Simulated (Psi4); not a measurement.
# BNH3Cl (SMILES NBCl) at HF/STO-3G

Aim: the vertical singlet–triplet gap of BNH3Cl at HF/STO-3G, from 2 runs. 

The calculation is run with Psi4 1.11.

### 1 The structure to begin with

The species is BNH3Cl (6 atoms), meant as a singlet with charge 0. SMILES: `NBCl`. The shape is that of a PBE0-D4/def2-TZVP optimisation.

Bond lengths: N1–B2 1.383 Å, B2–Cl3 1.768 Å, N1–H4 1.005 Å, N1–H5 1.006 Å, B2–H6 1.191 Å. Angles: N1–B2–Cl3 119.7°, N1–B2–H6 121.5°, Cl3–B2–H6 118.8°, B2–N1–H4 122.2°, B2–N1–H5 123.2°, H4–N1–H5 114.7°.

### 2 Energy and gradient at HF/STO-3G

Input file bclh3n.dat:

```
memory 2.2 GB

molecule m {
  N     -0.395600    -0.007800    -0.658000
  B      0.369600    -0.158900     0.483700
  Cl     0.529900     1.189300     1.616000
  H     -0.511800    -0.749300    -1.326600
  H     -0.878600     0.844500    -0.888200
  H      0.928800    -1.181900     0.727100
  units angstrom
  symmetry c1
  no_reorient
  no_com
}

set {
  basis STO-3G
  reference rhf
  puream true
  e_convergence 1e-09
  d_convergence 1e-08
  scf_type pk
}

e_tot, wfn = gradient("hf", return_wfn=True)
oeprop(wfn, "DIPOLE", "WIBERG_LOWDIN_INDICES", "LOWDIN_CHARGES", title="HF")
```

Run with:

```sh
$ psi4 -n 1 bclh3n.dat bclh3n.out
```

bclh3n.out, cut to the lines that bear on the results:

```text
[...]
  Running in c1 symmetry.
[...]
  Nuclear repulsion =   85.398153537645058
[...]
  Multiplicity = 1
[...]
  Nalpha       = 16
  Nbeta        = 16
[...]
    Number of basis functions: 22
[...]
   @RHF iter   1:  -534.48624140239622   -1.70908e+00   9.53736e-03 DIIS/ADIIS
[...]
   @RHF iter  10:  -534.52420279885268    0.00000e+00   1.99241e-09 DIIS
[...]
    Orbital Energies [Eh]
    ---------------------
    Doubly Occupied:
       1A   -103.660910     2A    -15.366791     3A    -10.346735
       4A     -7.790336     5A     -7.785842     6A     -7.785350
       7A     -7.470316     8A     -1.136039     9A     -1.001949
      10A     -0.678223    11A     -0.657936    12A     -0.539882
      13A     -0.450243    14A     -0.440748    15A     -0.373301
      16A     -0.367652
[...]
  @RHF Final Energy:  -534.52420279885268
   => Energetics <=
    Nuclear Repulsion Energy =             85.3981535376450580
    One-Electron Energy =                -908.1402047341277921
    Two-Electron Energy =                 288.2178483976300640
    Total Energy =                       -534.5242027988526843
[...]
  -Total Gradient:
     Atom            X                  Y                   Z
    ------   -----------------  -----------------  -----------------
       1       -0.017612192142     0.002852483912    -0.026693273045
       2       -0.001595249015     0.027976995452     0.015553081196
       3       -0.001253206933    -0.012039426461    -0.009837012177
       4        0.002920811374     0.009721446646     0.011017066212
       5        0.007573907458    -0.011040192611     0.005129874100
       6        0.009965929252    -0.017471306949     0.004830263701
[...]
 Multipole Moments:
 ------------------------------------------------------------------------------------
     Multipole            Electronic (a.u.)      Nuclear  (a.u.)        Total (a.u.)
 ------------------------------------------------------------------------------------
 L = 1.  Multiply by 2.5417464519 to convert [e a0] to [Debye]
 Dipole X            :        -14.8897834           14.4101066           -0.4796768
 Dipole Y            :        -35.0551651           34.5485399           -0.5066252
 Dipole Z            :        -46.0741718           44.9694347           -1.1047371
 Magnitude           :                                                    1.3065998
[...]
```

It took 2.3 s on 1 thread of AMD EPYC 7R43 (Zen 3), shared host; peak memory 0.17 GiB.

### 3 The triplet: the energy at UHF/STO-3G

Input file job.py:

```python
import psi4

psi4.set_memory('2200 MB')
psi4.set_num_threads(1)
psi4.set_output_file('bclh3n.out', False)

geom = psi4.geometry("""
0 3
N
B 1 1.382693
Cl 2 1.767892 1 119.71538
H 1 1.005162 2 122.18092 3 179.98562
H 1 1.006328 4 114.654 2 -179.99702
H 2 1.190998 1 121.49681 4 -0.00695
units angstrom
symmetry c1
""")

options = {'basis': 'STO-3G', 'reference': 'uhf', 'puream': True, 'e_convergence': 1e-09, 'd_convergence': 1e-08, 'scf_type': 'pk', 'maxiter': 100}
psi4.set_options(options)

e_tot, wfn = psi4.energy("hf", return_wfn=True)
psi4.oeprop(wfn, "DIPOLE", "MAYER_INDICES", "LOWDIN_CHARGES", title="HF")
print(f'hf energy: {e_tot:.10f} Eh')
for k, v in sorted(psi4.core.scalar_variables().items()):
    print(f'{k:45s} {v:18.10f}')
```

Run with:

```sh
$ python job.py
```

bclh3n.out, cut to the lines that bear on the results:

```text
[...]
  Running in c1 symmetry.
[...]
  Nuclear repulsion =   85.398168552901993
[...]
  Multiplicity = 3
[...]
  Nalpha       = 17
  Nbeta        = 15
[...]
    Number of basis functions: 22
[...]
   @UHF iter   1:  -534.24296058543734   -1.46579e+00   9.64329e-03 ADIIS/DIIS
[...]
   @UHF iter  12:  -534.28204285099685    1.13687e-13   4.20842e-09 DIIS
[...]
   @S^2 Observed:                2.020403912E+00
[...]
    Orbital Energies [Eh]
    ---------------------
    Alpha Occupied:
       1A   -103.575448     2A    -15.596193     3A    -10.265769
       4A     -7.707755     5A     -7.706437     6A     -7.704937
       7A     -7.300138     8A     -1.326784     9A     -0.945056
      10A     -0.801813    11A     -0.776084    12A     -0.684084
      13A     -0.490550    14A     -0.387640    15A     -0.363532
      16A     -0.315974    17A     -0.113677
    Alpha Virtual:
      18A      0.446101    19A      0.493336    20A      0.610821
      21A      0.806593    22A      0.890993
[...]
  @UHF Final Energy:  -534.28204285099685
   => Energetics <=
    Nuclear Repulsion Energy =             85.3981685529019927
    One-Electron Energy =                -908.4142314213876261
    Two-Electron Energy =                 288.7340200174887173
    Total Energy =                       -534.2820428509969588
  UHF NO Occupations:
  HONO-2 :   15  A 1.9946095
  HONO-1 :   16  A 1.0000000
  HONO-0 :   17  A 1.0000000
  LUNO+0 :   18  A 0.0053905
  LUNO+1 :   19  A 0.0024293
[...]
 Multipole Moments:
 ------------------------------------------------------------------------------------
     Multipole            Electronic (a.u.)      Nuclear  (a.u.)        Total (a.u.)
 ------------------------------------------------------------------------------------
 L = 1.  Multiply by 2.5417464519 to convert [e a0] to [Debye]
 Dipole X            :          0.0000755           -0.0000795           -0.0000040
 Dipole Y            :         -2.3751557            3.1514198            0.7762641
 Dipole Z            :          1.0828644           -3.9451271           -2.8622627
 Magnitude           :                                                    2.9656591
[...]
```

Standard output:

```text
hf energy: -534.2820428510 Eh
CURRENT ENERGY                                   -534.2820428510
CURRENT REFERENCE ENERGY                         -534.2820428510
DD SOLVATION ENERGY                                 0.0000000000
HF KINETIC ENERGY                                 526.4790265313
HF POTENTIAL ENERGY                             -1060.7610693822
HF TOTAL ENERGY                                  -534.2820428510
HF VIRIAL RATIO                                     2.0148211342
NUCLEAR REPULSION ENERGY                           85.3981685529
ONE-ELECTRON ENERGY                              -908.4142314214
PCM POLARIZATION ENERGY                             0.0000000000
PE ENERGY                                           0.0000000000
SCF ITERATION ENERGY                             -534.2820428510
SCF ITERATIONS                                     12.0000000000
SCF TOTAL ENERGY                                 -534.2820428510
TWO-ELECTRON ENERGY                               288.7340200175
```

Run time: 2.6 s. Hardware: 1 thread of AMD EPYC 7R43 (Zen 3), shared host; peak memory 0.18 GiB.

### 4 Outcome

Level: HF/STO-3G.

| quantity | value |
| --- | --- |
| singlet: total energy | -534.52420 Eh |
| singlet: dipole moment | 3.32 D |
| singlet: HOMO energy | -10.00 eV |
| singlet: LUMO energy | 8.15 eV |
| singlet: HOMO–LUMO gap | 18.15 eV |
| singlet: largest force on an atom | 1.651 eV/Å |
| triplet: total energy | -534.28204 Eh |
| triplet: dipole moment | 7.54 D |
| triplet: HOMO energy (highest over α and β) | -3.09 eV |
| triplet: LUMO energy (lowest over α and β) | 2.18 eV |
| triplet: ⟨S²⟩ | 2.020 |
| vertical energy of the triplet above the singlet | 6.590 eV |

What this shows: At this shape the triplet lies 6.59 eV (152 kcal/mol) above the singlet. The largest force (singlet) is 1.65 eV/Å: the shape isn't a stationary point for this species at this level. In a minimal basis such a difference can be off by several eV, whatever the method. With no_com the log's rotational constants are taken about the origin, not the centre of mass, so they aren't the molecule's.
